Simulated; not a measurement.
The input, for the program:

```yaml
crystal:
  periodic: [false, false, false]
  atoms:
    - {symbol: Si, position_ang: [0.028214, -0.047794, 0.000110]}
    - {symbol: H, position_ang: [1.500156, -0.033567, 0.000014]}
    - {symbol: H, position_ang: [-1.590872, 2.694968, -0.006176]}
    - {symbol: H, position_ang: [-0.695436, -1.329645, 0.003111]}
basis:
  gaussian: {orbitals: cc-pVDZ}
total_charge: 1
magnetization: {spin_polarized: false}
correlation: {method: ccsd_t, frozen_orbitals: {Si: 20}}
```

```sh
$ dft run in.yaml --threads 1 --pin off --events-out ev --progress --plain --max-ram 2393MiB
```

Question: One thing in this input was set wrong on purpose, beside settings that are merely unusual. What is the gravest fault, and what does the program do?

Answer: Wrong frozen-orbital counts. How the run ends: refused.
```
Error: "frozen_orbitals" has no count for H
```

Time and hardware: the CCSD(T)/cc-pVDZ run behind this (4 atoms in its input) lasted 0.03 s of wall time on one thread of Intel Xeon Platinum 8259CL. The host was shared with other jobs. The program was a development build.
